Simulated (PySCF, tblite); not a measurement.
Isomers of C4H5FN (doublet state). Computed with GFN2-xTB (tblite): harmonic, unscaled wavenumbers at the GFN2-xTB geometry, gas phase. Errors from tens to a few hundred cm⁻¹ against measured bands are possible. One conformer each. Open shells enter through the occupations alone, without spin polarisation, and single modes of such species can be off by tens of per cent.

Electronic energies: B3LYP/pcH-1 single points on the GFN2-xTB geometries (PySCF, gas phase).

| SMILES | electronic energy, lowest = 0 (kcal/mol) |
| --- | --- |
| FC[CH][C@H]1C=N1 | 6.8 |
| F/C=C/[C@@H]1[CH]N1 | 11.9 |
| F/C=C/[C@@H]1C[N]1 | 0.0 |

Task: How do GFN2-xTB zero-point energies change the relative energies?

Result: 
```json
{"SMILES": "F/C=C/[C@@H]1C[N]1", "ZPE (kcal/mol)": "49.5", "of it from modes above 1550 cm⁻¹": "24.1", "electronic (kcal/mol)": "0.0", "with ZPE, lowest = 0 (kcal/mol)": "0.0", "lowest mode (cm⁻¹)": "106", "rings": "1"}
{"SMILES": "FC[CH][C@H]1C=N1", "ZPE (kcal/mol)": "48.7", "of it from modes above 1550 cm⁻¹": "24.2", "electronic (kcal/mol)": "6.8", "with ZPE, lowest = 0 (kcal/mol)": "6.0", "lowest mode (cm⁻¹)": "9i", "rings": "1"}
{"SMILES": "F/C=C/[C@@H]1[CH]N1", "ZPE (kcal/mol)": "49.9", "of it from modes above 1550 cm⁻¹": "24.8", "electronic (kcal/mol)": "11.9", "with ZPE, lowest = 0 (kcal/mol)": "12.3", "lowest mode (cm⁻¹)": "75", "rings": "1"}
```

The zero-point energies span 1.2 kcal/mol, from `FC[CH][C@H]1C=N1` to `F/C=C/[C@@H]1[CH]N1`. Slightly imaginary modes are left out of the zero-point energy: `FC[CH][C@H]1C=N1` 9.1i cm⁻¹. The order is unchanged.

Task: And how do the electronic energies of GFN2-xTB itself compare?

Result: `F/C=C/[C@@H]1C[N]1` 0.0; `FC[CH][C@H]1C=N1` 12.2; `F/C=C/[C@@H]1[CH]N1` 8.1 kcal/mol, lowest = 0. Against the energies above, taken from the same isomer `F/C=C/[C@@H]1C[N]1`, the largest difference is 5.4 kcal/mol.

Wall time of the runs with 11 atoms in the input: PySCF (3 runs), 21 to 33 s each. They ran on one thread of Arm Neoverse V2 or Intel Xeon at 2.7 GHz. The times give a sense of scale. The hosts were shared with other jobs, which can slow a run.
